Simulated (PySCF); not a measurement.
Gas-phase reaction: 2 C2H3Cl + CCl → 3 Cl + C5H6 (cyclopentadiene)

Computed with PySCF and rigid-rotor harmonic-oscillator thermochemistry at 1 bar. † marks an energy on the PBE0/def2-TZVP geometry and frequencies; other levels use their own. MP2 and CCSD(T) freeze the core. 6-31G* has spherical d functions here. Open shells (unrestricted): CCl (multiplicity 2, electronic degeneracy 4), Cl (multiplicity 2, electronic degeneracy 6); the rest are closed-shell singlets. Spin-orbit splitting is ignored; it lowers the true energy and changes the entropy of CCl, Cl. B3LYP is the form with VWN-RPA correlation. MP2 isn't extrapolated to the basis-set limit; its ΔH°(298 K) is -83.8 kJ in def2-SVP and 0.8 kJ in def2-TZVPP. CCSD(T) isn't extrapolated to the basis-set limit. The harmonic model lacks anharmonicity and excited electronic states, which grow with temperature; levels with a mode under 35 cm⁻¹ are left out.

```
level               ΔE electronic, kJ  ΔH°(298 K), kJ  ΔS°(298 K), J/K  ΔG°(600 K), kJ
------------------  -----------------  --------------  ---------------  --------------
B3LYP/6-31G*                      -22              -9               25             -24
BLYP/def2-TZVP†                    46              60               26              43
CCSD(T)/def2-SVP†                 -77             -64               26             -80
HF/def2-TZVP†                    -130            -117               26            -133
M06-2X/def2-TZVP†                  17              31               26              14
MP2/def2-SVP†                     -97             -84               26            -100
PBE/def2-TZVP†                     51              64               26              48
ωB97M-V/def2-TZVP†                 23              36               26              20
ωB97X-V/def2-TZVP†                 12              26               26               9
```
ΔH° is lowest at HF/def2-TZVP† and highest at PBE/def2-TZVP†. No reference value is set beside these.
